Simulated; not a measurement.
## Li₃Ru: from a trial structure to a relaxed crystal

All numbers below come from DFT PBE, scalar-relativistic, plane waves, PAW. Cutoff 420 eV, Γ-centred k mesh, Gaussian smearing, no spin polarisation in the final step.

The start puts Li₃Ru on the sites of a reported YCd3 cell (Cmcm, No. 63), with Ru in place of Y, Li in place of Cd, at a guessed volume.

```xyz
8
Lattice="2.7984 -4.3160 0.0000 2.7984 4.3160 0.0000 0.0000 0.0000 3.8432" Properties=species:S:1:pos:R:3 pbc="T T T"
Li    2.7984    2.8045    0.9608
Li    2.7984   -2.8045    2.8824
Li    1.1916    0.8200    0.9608
Li    4.4052   -0.8200    2.8824
Li    1.1916   -0.8200    2.8824
Li    4.4052    0.8200    0.9608
Ru    2.7984   -1.1403    0.9608
Ru    2.7984    1.1403    2.8824
```

Cell and atoms relax at zero pressure; the relaxation can't lower the symmetry of the start. After a coarse first stage the cell is made exact in the group found at 0.06 Å.

Formation energies are uncorrected and refer to the elements' standard structures at the same level.

(1) Which crystal results?

(2) What are its volume, energy, density and gap?

## Answers

(1) It keeps Cmcm (No. 63), but not the shape of the type it started on. Conventional cell: a = 9.049 Å, b = 5.922 Å, c = 4.392 Å. Around Li on Wyckoff site c (2 atoms of the primitive cell) lie 6 Li at 2.65–2.76 Å, 3 Ru at 2.71–2.79 Å, 4 Li at 3.17 Å and 1 Ru at 3.22 Å; around Li on Wyckoff site g (4 atoms of the primitive cell) lie 1 Ru at 2.58 Å, 6 Li at 2.60–2.76 Å, 1 Ru at 2.84 Å, 2 Li at 2.96 Å, 2 Ru at 3.15 Å and 2 Li at 3.17 Å; Ru has 2 Ru at 2.41 Å and 7 Li at 2.58–2.84 Å (next Li at 3.15 Å).

```cif
data_structure
_symmetry_space_group_name_H-M 'Cmcm'
_symmetry_Int_Tables_number 63
_cell_length_a 9.0491
_cell_length_b 5.9224
_cell_length_c 4.3916
_cell_angle_alpha 90.000
_cell_angle_beta 90.000
_cell_angle_gamma 90.000
_cell_volume 235.35
loop_
_atom_site_label
_atom_site_type_symbol
_atom_site_symmetry_multiplicity
_atom_site_Wyckoff_symbol
_atom_site_fract_x
_atom_site_fract_y
_atom_site_fract_z
_atom_site_occupancy
Li1 Li 4 c 0.50000 0.37330 0.25000 1
Li2 Li 8 g 0.25325 0.13320 0.25000 1
Ru1 Ru 4 c 0.50000 0.91619 0.25000 1
```

(2) The volume per atom is 14.71 Å³. The density is 3.44 g/cm³. The energy over the elements is 0.11 eV/atom and the gap on the 8×8×8 mesh is 0 eV (a metal).

The final run used a 8×8×8 mesh on its 8-atom cell and 0.10 eV smearing. For metals, differences of a few meV/atom aren't resolved. Symmetry constrained the relaxation, so the result can be a saddle point.

Cost: 3 runs of about 4.3 core-minutes in all, on Intel Xeon Platinum 8488C (Sapphire Rapids) (shared hosts).